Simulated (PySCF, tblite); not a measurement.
## A complex of bromine monofluoride and acetonitrile

A gas-phase complex of bromine monofluoride and acetonitrile; neutral, singlet. The structure comes from a short search (6 tight-binding starts) and was relaxed by PBE0-D3(BJ)/def2-SVPD; another way of binding may lie lower. Frequencies by PBE0-D3(BJ)/def2-SVPD show no clear imaginary mode.

```tsv
part	name	SMILES	atoms	charge	multiplicity
1	bromine monofluoride	FBr	1–2	0	1
2	acetonitrile	CC#N	3–8	0	1
```

Coordinates in Å:
```
Br1     0.902    0.579    0.245
F2     -0.642   -0.199   -0.323
C3      5.072    2.685    1.861
C4      3.853    2.069    1.379
N5      2.885    1.579    0.992
H6      5.099    3.741    1.561
H7      5.114    2.623    2.957
H8      5.944    2.169    1.439
```

```tsv
contact	kind (by geometry)	distance (Å)	angle (°)
Br1···N5	short halogen bond	2.343	180
```

Interaction energies are complex less parts, with the parts frozen as they stand in it; counterpoise-corrected, in kcal/mol (PySCF).

Give the interaction energy at each level run.


```csv
level,interaction,superposition error removed
wB97M-D3(BJ)/def2-TZVPD,-8.36,-0.29
PBE0-D3(BJ)/def2-TZVPD,-11.48,-0.33
RI-MP2/def2-TZVPD,-9.37,-1.53
```

What holds them together? Decompose the wB97M-D3(BJ)/def2-TZVPD energy: frozen parts, their antisymmetrised product, then relaxation.

electrostatic -27.4, Pauli repulsion +39.6, orbital relaxation -19.9, dispersion correction -1.0 kcal/mol, which sum to the value before the counterpoise correction; the Pauli term holds the exchange-correlation of the frozen density too. Of the attraction, 57 % is electrostatic, 41 % is orbital relaxation, 2 % is dispersion correction.

The parts were also relaxed and run alone, at the levels used for the complex: shieldings by PBE0/pcSseg-2; core levels by delta-SCF with SCAN, pcX-2 on the ionised atom and pcseg-1 elsewhere, spin-free X2C.

Values alone: F2–Br1 bond (Å): 1.776; shielding of Br1 (ppm): -1240.7; shielding of N5 (ppm): -38.2; shielding of F2 (ppm): 807.7; F2 1s core level (eV): 693.36; C4 1s core level (eV): 292.66; N5 1s core level (eV): 405.35.

How do these values change when the complex forms?


```csv
property,alone,in the complex,change
F2–Br1 bond (Å),1.776,1.820,+0.044
shielding of Br1 (ppm),-1240.7,-23.8,+1216.9
shielding of N5 (ppm),-38.2,-5.5,+32.7
shielding of F2 (ppm),807.7,529.1,-278.5
F2 1s core level (eV),693.36,690.43,-2.93
C4 1s core level (eV),292.66,293.21,+0.55
N5 1s core level (eV),405.35,406.16,+0.81
```

The core-hole states of C4, N5 are spin-contaminated (⟨S²⟩ 0.83, 0.81 against 0.75 for a pure doublet), so those values and differences from them are less sure.

What are the binding energy from relaxed parts (wB97M-D3(BJ)/def2-TZVPD), and ΔH and ΔG of association at 298.15 K and 1 atm?

-7.41 kcal/mol, -6.47 with zero-point energy; ΔH -6.4 and ΔG +3.2 kcal/mol, from harmonic vibrations by PBE0-D3(BJ)/def2-SVPD with low modes damped.

Shieldings and excitations lack spin-orbit coupling, which matters at and next to atoms heavier than Zn.

The 6 runs behind this took 8.1 min in all, one thread each of Arm Neoverse V2 on a shared host, launched as `OMP_NUM_THREADS=1 python cluster_run.py task.json out`.
